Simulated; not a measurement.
Zinc-blende CdSe: polycrystal shear modulus by level of theory

No measured value is used here.

| level (code) | value (GPa) | cell (Å³/atom) |
|---|---|---|
| LDA | 16.5 | 27.10 |
| PBE | [?] | 29.73 |
| PBEsol | 15.5 | 28.12 |
| r²SCAN | 15.3 | 28.84 |
| B3LYP (VWN-RPA form) | [?] | 30.34 |
| HSE06 | 16.6 | 28.99 |

Task: Some entries are withheld; supply them.

Result: 
- PBE, value (GPa): 15.1
- B3LYP (VWN-RPA form), value (GPa): 17.0

Each level is taken at its own relaxed cell. Cutoffs and k meshes differ between the levels. The program's density-functional and Hartree–Fock values are scalar-relativistic unless marked +SOC, with PAW data made under PBE.
